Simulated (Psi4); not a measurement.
# PBE/6-311++G(2d,2p) (sweep point 8) run of AlH3O (AlH2(OH))

What is the vertical ionisation energy of AlH3O (AlH2(OH)) at PBE/6-311++G(2d,2p) (sweep point 8)? 

The results are computed with Psi4 1.11.

## (1) The molecule

AlH3O: 5 atoms, total charge 0, spin state singlet. SMILES: `[H][Al]([H])[OH]`. The shape comes from GFN2-xTB, which is rough for such elements, and wasn't checked as a minimum.

Bond lengths: Al1–O4 1.636 Å, Al1–H2 1.532 Å, Al1–H3 1.531 Å, O4–H5 0.949 Å. Angles: Al1–O4–H5 179.6°, H2–Al1–O4 120.0°, H3–Al1–O4 120.0°, H2–Al1–H3 120.0°.

## (2) The energy at PBE/6-311++G(2d,2p) (sweep point 8)

Contents of job.dat:

```
memory 1.6 GB

molecule geom {
  Al     0.271770     0.451120    -0.109270
  H      1.798980     0.417230    -0.221380
  H     -0.481020     1.769010    -0.311810
  O     -0.555450    -0.920030     0.226660
  H     -1.034280    -1.717330     0.415800
  symmetry c1
}

set globals {
  basis                6-311++G(2d,2p)
  puream               true
  scf_type             pk
  dft_radial_points    99
  dft_spherical_points 590
}

energy_value, wavefunction = energy('pbe', return_wfn=True)
```

The run is started by

```sh
$ psi4 -n 1 job.dat job.out
```

job.out:

```text
[...]
  Running in c1 symmetry.
[...]
  Nuclear repulsion =   53.319648554988760
[...]
  Multiplicity = 1
[...]
  Nalpha       = 12
  Nbeta        = 12
[...]
    Number of basis functions: 92
[...]
   @RKS iter   1:  -318.94709458875076   -1.94450e-01   1.05644e-02 DIIS/ADIIS
[...]
   @RKS iter   9:  -319.29131326439443   -5.56861e-09   3.00614e-07 DIIS
[...]
    Orbital Energies [Eh]
    ---------------------
    Doubly Occupied:
       1A    -55.352829     2A    -18.732955     3A     -3.918034
       4A     -2.525986     5A     -2.518833     6A     -2.515770
       7A     -0.894282     8A     -0.494329     9A     -0.333514
      10A     -0.296572    11A     -0.291140    12A     -0.244834
[...]
  @RKS Final Energy:  -319.29131326439443
   => Energetics <=
    Nuclear Repulsion Energy =             53.3196485549887598
    One-Electron Energy =                -548.9381996301635809
    Two-Electron Energy =                 204.5252416485849949
    DFT Exchange-Correlation Energy =     -28.1980038378046238
    Empirical Dispersion Energy =           0.0000000000000000
    VV10 Nonlocal Energy =                  0.0000000000000000
    Total Energy =                       -319.2913132643944323
[...]
 Multipole Moments:
 ------------------------------------------------------------------------------------
     Multipole            Electronic (a.u.)      Nuclear  (a.u.)        Total (a.u.)
 ------------------------------------------------------------------------------------
 L = 1.  Multiply by 2.5417464519 to convert [e a0] to [Debye]
 Dipole X            :         -0.3040088            0.0632259           -0.2407829
 Dipole Y            :         -0.5035568            0.1018853           -0.4016715
 Dipole Z            :          0.1249345           -0.0305793            0.0943552
 Magnitude           :                                                    0.4777230
[...]
```

Run time: 14 s. Hardware: 1 thread of AMD EPYC 7R43 (Zen 3), shared host; peak memory 0.65 GiB.

## (3) The doublet cation, same level

Contents of alh3o.dat:

```
memory 1.6 GB

molecule {
  1 2
  Al     0.271770     0.451120    -0.109270
  H      1.798980     0.417230    -0.221380
  H     -0.481020     1.769010    -0.311810
  O     -0.555450    -0.920030     0.226660
  H     -1.034280    -1.717330     0.415800
  symmetry c1
}

set {
  basis                6-311++G(2d,2p)
  reference            uks
  puream               true
  scf_type             pk
  dft_radial_points    99
  dft_spherical_points 590
  maxiter              150
}

e = energy("pbe")
```

The run is started by

```sh
$ psi4 -i alh3o.dat -o alh3o.out -n 1
```

alh3o.out:

```text
[...]
  Running in c1 symmetry.
[...]
  Nuclear repulsion =   53.319648554988760
[...]
  Multiplicity = 2
[...]
  Nalpha       = 12
  Nbeta        = 11
[...]
    Number of basis functions: 92
[...]
   @UKS iter   1:  -318.60103374444935    1.51611e-01   1.01828e-02 ADIIS/DIIS
[...]
   @UKS iter  11:  -318.91907577707889   -5.40663e-08   1.87057e-07 DIIS
[...]
   @S^2 Observed:                7.563687789E-01
[...]
    Orbital Energies [Eh]
    ---------------------
    Alpha Occupied:
       1A    -55.643894     2A    -19.022218     3A     -4.207919
       4A     -2.814273     5A     -2.808205     6A     -2.808116
       7A     -1.172079     8A     -0.762428     9A     -0.630095
      10A     -0.589041    11A     -0.554766    12A     -0.548082
    Alpha Virtual:
      13A     -0.289775    14A     -0.244400    15A     -0.203643
      16A     -0.149782    17A     -0.137208    18A     -0.127950
      19A     -0.107763    20A     -0.087836    21A     -0.064887
      22A     -0.060264    23A     -0.041383    24A     -0.032687
      25A     -0.023409    26A     -0.000392    27A      0.025864
[...]
  @UKS Final Energy:  -318.91907577707889
   => Energetics <=
    Nuclear Repulsion Energy =             53.3196485549887598
    One-Electron Energy =                -542.1845104252979581
    Two-Electron Energy =                 197.8335581972208956
    DFT Exchange-Correlation Energy =     -27.8877721039906135
    Empirical Dispersion Energy =           0.0000000000000000
    VV10 Nonlocal Energy =                  0.0000000000000000
    Total Energy =                       -318.9190757770788878
[...]
 Multipole Moments:
 ------------------------------------------------------------------------------------
     Multipole            Electronic (a.u.)      Nuclear  (a.u.)        Total (a.u.)
 ------------------------------------------------------------------------------------
 L = 1.  Multiply by 2.5417464519 to convert [e a0] to [Debye]
 Dipole X            :          0.1700752            0.0632259            0.2333011
 Dipole Y            :          0.2809265            0.1018853            0.3828118
 Dipole Z            :         -0.0675895           -0.0305793           -0.0981688
 Magnitude           :                                                    0.4589242
[...]
```

Run time: 21 s. Hardware: 1 thread of AMD EPYC 7R43 (Zen 3), shared host; peak memory 0.65 GiB.

## (4) Summary of results

At PBE/6-311++G(2d,2p) (sweep point 8):

| quantity | value |
| --- | --- |
| singlet AlH3O: total energy | -319.29131 Eh |
| singlet AlH3O: dipole moment | 1.21 D |
| singlet AlH3O: HOMO energy | -6.66 eV |
| singlet AlH3O: LUMO energy | -1.60 eV |
| singlet AlH3O: HOMO–LUMO gap | 5.07 eV |
| doublet cation: total energy | -318.91908 Eh |
| doublet cation: HOMO energy (highest over α and β) | -14.89 eV |
| doublet cation: LUMO energy (lowest over α and β) | -13.64 eV |
| doublet cation: ⟨S²⟩ | 0.756 |
| vertical ionisation energy (to the doublet cation) | 10.129 eV |

**Reading.** The vertical ionisation energy comes to 10.13 eV (977 kJ/mol). −ε(HOMO) before ionisation, 6.66 eV, is 3.47 eV below this ionisation energy.
